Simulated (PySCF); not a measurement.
**A survey of 33S NMR shifts**

- geometry from GFN2-xTB
- shielding tensors at PBE0/pcSseg-1 (GIAO)
- code: PySCF 2.14
- relativity neglected, isolated molecule, a single conformation, one averaged value for each set of equivalent atoms

Shieldings were converted by a linear fit to measured shifts: 33S (scatter 33.3 ppm rms vs sulfate, solution or neat liquid). Occasional misses reach two or three times the rms, and more in compound classes unlike the fitted ones.

Task: Give the 33S shifts of `CS(=O)(=O)NS(=O)(=O)C(F)F`, `C=CC[P@@H](=O)c1cccs1`, `CS[SiH2]C[C@H]([SiH3])C(C)=O`.

Result: 
| compound | environment | δ (ppm) |
| --- | --- | --- |
| [CH3:1][S:2](=[O:3])(=[O:4])[NH:5][S:6](=[O:7])(=[O:8])[CH:9]([F:10])[F:11] | S2: sulfonyl sulfur | -30 |
| [CH3:1][S:2](=[O:3])(=[O:4])[NH:5][S:6](=[O:7])(=[O:8])[CH:9]([F:10])[F:11] | S6: sulfonyl sulfur | -39 |
| C=CC[P@@H](=O)c1cccs1 | aromatic ring sulfur | -102 |
| CS[SiH2]C[C@H]([SiH3])C(C)=O | sulfur bonded to C, Si | -477 |

Task: Order these by 33S shift, lowest first.
A. C=C(C)[P@@H](=O)c1cccs1
B. CO[C@@H]1[C@@H]([SiH2]C)[Si@H]1SC
C. O=S=O
D. C[C@@H]1C[P@@]1(=S)c1ccco1
E. CSc1ocpc1C1CC1

Result: D (-694 ppm, sulfur bonded to P), B (-490 ppm, sulfur bonded to C, Si), E (-310 ppm, sulfide sulfur), A (-103 ppm, aromatic ring sulfur), C (427 ppm, sulfur bonded to 2 O).

Run times: 8 timed runs behind this (PBE0/pcSseg-1 NMR shielding; inputs of 3 to 23 atoms) took 2 s to 3.1 min of wall time each (median 56 s), on one thread of various Arm Neoverse and Intel Xeon processors (where recorded). Some hosts were shared with other jobs.
